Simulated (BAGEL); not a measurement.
# PBE0/cc-pVDZ (density fitting with qzvpp-jkfit) run of C2H2FNO (SMILES N#COCF)

Aim: the energy change on altering one bond length of C2H2FNO at PBE0/cc-pVDZ (density fitting with qzvpp-jkfit), from 2 runs. 

Program for the calculation: BAGEL 1.2.2.

1 further run of the same task is left out (set aside as unsound or not needed).

**1. The system as given**

The species is C2H2FNO (7 atoms), meant as a singlet with charge 0. As SMILES, `N#COCF`. The shape is that of a PBE0-D4/def2-TZVP optimisation. This is a higher conformer, about 8 kJ/mol above the lowest found by a separate search.

Bond lengths: N1–C2 1.154 Å, C2–O3 1.284 Å, O3–C4 1.436 Å, C4–F5 1.336 Å, C4–H6 1.093 Å, C4–H7 1.093 Å. Angles: N1–C2–O3 178.9°, C2–O3–C4 114.3°, O3–C4–F5 105.4°, O3–C4–H6 109.0°, O3–C4–H7 109.0°, F5–C4–H6 110.2°, F5–C4–H7 110.2°, H6–C4–H7 112.8°.

**2. The energy at PBE0/cc-pVDZ (density fitting with qzvpp-jkfit)**

The input, input.json:

```json
{ "bagel": [

{
  "title": "molecule",
  "basis": "cc-pvdz.json",
  "df_basis": "qzvpp-jkfit",
  "angstrom": "true",
  "geometry": [
    { "atom": "N", "xyz": [       1.845800,      -0.989600,       1.394100 ] },
    { "atom": "C", "xyz": [       1.086400,      -0.857300,       0.535600 ] },
    { "atom": "O", "xyz": [       0.249300,      -0.730400,      -0.430000 ] },
    { "atom": "C", "xyz": [      -0.589600,       0.431400,      -0.337100 ] },
    { "atom": "F", "xyz": [      -1.373100,       0.390700,      -1.418800 ] },
    { "atom": "H", "xyz": [      -1.195200,       0.361300,       0.569800 ] },
    { "atom": "H", "xyz": [       0.037700,       1.326000,      -0.359300 ] }
  ]
},

{ "title": "ks", "xc_func": "pbe0" },

{ "title": "print", "file": "orbitals.molden", "orbitals": "true" }

]}
```

The basis set cc-pVDZ is read from a file made from the Basis Set Exchange's data (not shown).

The run is started by

```console
$ BAGEL_NUM_THREADS=1 BAGEL input.json > input.out
```

Output:

```text
* using 1 threads per process

  ===============================================================
  ===============================================================

  *** Geometry ***

  { "atom" : "N", "xyz" : [      3.488056,     -1.870073,      2.634467 ] },
  { "atom" : "C", "xyz" : [      2.052998,     -1.620062,      1.012137 ] },
  { "atom" : "O", "xyz" : [      0.471109,     -1.380256,     -0.812582 ] },
  { "atom" : "C", "xyz" : [     -1.114183,      0.815228,     -0.637027 ] },
  { "atom" : "F", "xyz" : [     -2.594783,      0.738316,     -2.681143 ] },
  { "atom" : "H", "xyz" : [     -2.258601,      0.682758,      1.076766 ] },
  { "atom" : "H", "xyz" : [      0.071243,      2.505777,     -0.678979 ] },

  Number of auxiliary basis functions:      417

  Since a DF basis is specified, we compute 2- and 3-index integrals:
    o Being stored without compression. Storage requirement is 0.021 GB

  Number of basis functions:       80
  Number of electrons      :       38

    * METHOD: MOLECULE                             0.17

  *** Kohn-Sham DFT ***

    * Removing 12596 points whose weight is below 1.00e-10
    * Grid points: 91746

  === Nuclear Repulsion ===
   158.0479698843

       - DIIS with orbital gradients will be used.

  === KS iteration (pbe0 / cc-pvdz.json) ===
      0       -271.96390601          0.12162878           0.26
      1       -169.64805157          0.25970630           0.25
      2       -196.61230952          0.20045591           0.24
      3       -279.56436859          0.16083535           0.24
      4       -294.22136971          0.12204922           0.25
      5       -306.12200342          0.03671942           0.25
      6       -305.79500349          0.04545485           0.25
      7       -306.78072977          0.01177430           0.25
      8       -306.83551729          0.00753507           0.25
      9       -306.86448189          0.00116070           0.25
     10       -306.86496040          0.00060533           0.25
     11       -306.86512019          0.00019214           0.25
     12       -306.86513890          0.00007168           0.25
     13       -306.86514221          0.00000804           0.25
     14       -306.86514223          0.00000386           0.25
     15       -306.86514224          0.00000073           0.25
     16       -306.86514224          0.00000023           0.24
     17       -306.86514224          0.00000007           0.24
     18       -306.86514224          0.00000003           0.24
     19       -306.86514224          0.00000001           0.25
     20       -306.86514224          0.00000000           0.25
    * SCF iteration converged.

    * Permanent dipole moment:
           (    0.860210,    -0.783484,     0.316955) a.u.

    * METHOD: KS                                   5.67

    * METHOD: PRINT                                0.02

  ===============================================================
```

Wall time 6 s (1 thread of Arm Neoverse V1, shared host); peak memory 0.35 GiB.

**3. The distorted shape**

The input, calc.json:

```json
{ "bagel": [

{
  "title": "molecule",
  "basis": "cc-pvdz.json",
  "df_basis": "qzvpp-jkfit",
  "angstrom": true,
  "geometry": [
    { "atom": "N", "xyz": [    1.751688,   -1.123814,    1.397431 ] },
    { "atom": "C", "xyz": [    0.992288,   -0.991514,    0.538931 ] },
    { "atom": "O", "xyz": [    0.155188,   -0.864614,   -0.426669 ] },
    { "atom": "C", "xyz": [   -0.683712,    0.297186,   -0.333769 ] },
    { "atom": "F", "xyz": [   -1.467212,    0.256486,   -1.415469 ] },
    { "atom": "H", "xyz": [   -1.289312,    0.227086,    0.573131 ] },
    { "atom": "H", "xyz": [    0.037700,    1.326000,   -0.359300 ] }
  ]
},
{ "title": "ks", "xc_func": "pbe0" },
{ "title": "print", "file": "orbitals.molden", "orbitals": true }

]}
```

The basis set cc-pVDZ is read from a file made from the Basis Set Exchange's data (not shown).

The run is started by

```console
$ BAGEL_NUM_THREADS=1 BAGEL calc.json > calc.out
```

Output:

```text
* using 1 threads per process

  ===============================================================
  ===============================================================

  *** Geometry ***

  { "atom" : "N", "xyz" : [      3.310211,     -2.123701,      2.640762 ] },
  { "atom" : "C", "xyz" : [      1.875153,     -1.873690,      1.018432 ] },
  { "atom" : "O", "xyz" : [      0.293263,     -1.633884,     -0.806288 ] },
  { "atom" : "C", "xyz" : [     -1.292028,      0.561600,     -0.630732 ] },
  { "atom" : "F", "xyz" : [     -2.772629,      0.484688,     -2.674849 ] },
  { "atom" : "H", "xyz" : [     -2.436447,      0.429130,      1.083061 ] },
  { "atom" : "H", "xyz" : [      0.071243,      2.505777,     -0.678979 ] },

  Number of auxiliary basis functions:      417

  Since a DF basis is specified, we compute 2- and 3-index integrals:
    o Being stored without compression. Storage requirement is 0.021 GB

  Number of basis functions:       80
  Number of electrons      :       38

    * METHOD: MOLECULE                             0.17

  *** Kohn-Sham DFT ***

    * Removing 12394 points whose weight is below 1.00e-10
    * Grid points: 91948

  === Nuclear Repulsion ===
   157.3331122706

       - DIIS with orbital gradients will be used.

  === KS iteration (pbe0 / cc-pvdz.json) ===
      0       -274.97509306          0.12667464           0.27
      1       -197.10321582          0.26014715           0.25
      2       -252.66532558          0.17559794           0.25
      3       -275.82375516          0.18090009           0.25
      4       -302.49524000          0.09725054           0.25
      5       -295.97284030          0.10026515           0.24
      6       -306.62002313          0.02294111           0.25
      7       -306.46283033          0.02557710           0.25
      8       -306.81663572          0.00821517           0.25
      9       -306.84698043          0.00376793           0.26
     10       -306.85314579          0.00144683           0.25
     11       -306.85418093          0.00016289           0.25
     12       -306.85419467          0.00003867           0.25
     13       -306.85419540          0.00001880           0.26
     14       -306.85419559          0.00000394           0.26
     15       -306.85419560          0.00000296           0.25
     16       -306.85419560          0.00000073           0.25
     17       -306.85419560          0.00000025           0.25
     18       -306.85419560          0.00000008           0.25
     19       -306.85419560          0.00000004           0.25
     20       -306.85419560          0.00000001           0.25
    * SCF iteration converged.

    * Permanent dipole moment:
           (    0.871659,    -0.742921,     0.313676) a.u.

    * METHOD: KS                                   5.79

    * METHOD: PRINT                                0.02

  ===============================================================
```

Wall time 6.3 s (1 thread of Arm Neoverse V1, shared host); peak memory 0.35 GiB.

**4. What came out**

Level: PBE0/cc-pVDZ (density fitting with qzvpp-jkfit).

| quantity | value |
| --- | --- |
| first shape: total energy | -306.86514 Eh |
| first shape: dipole moment | 3.07 D |
| first shape: HOMO energy | -8.71 eV |
| first shape: LUMO energy | 1.12 eV |
| first shape: HOMO–LUMO gap | 9.83 eV |
| distorted shape: total energy | -306.85420 Eh |
| distorted shape: dipole moment | 3.02 D |
| distorted shape: HOMO energy | -8.72 eV |
| distorted shape: LUMO energy | 0.85 eV |
| distorted shape: HOMO–LUMO gap | 9.56 eV |
| energy change with the C4–H7 bond stretched from 1.093 to 1.257 Å | 0.298 eV |

With the C4–H7 bond stretched from 1.093 to 1.257 Å the energy rises by 0.30 eV (28.7 kJ/mol). The first shape isn't relaxed at this level, so the change isn't measured from a minimum.
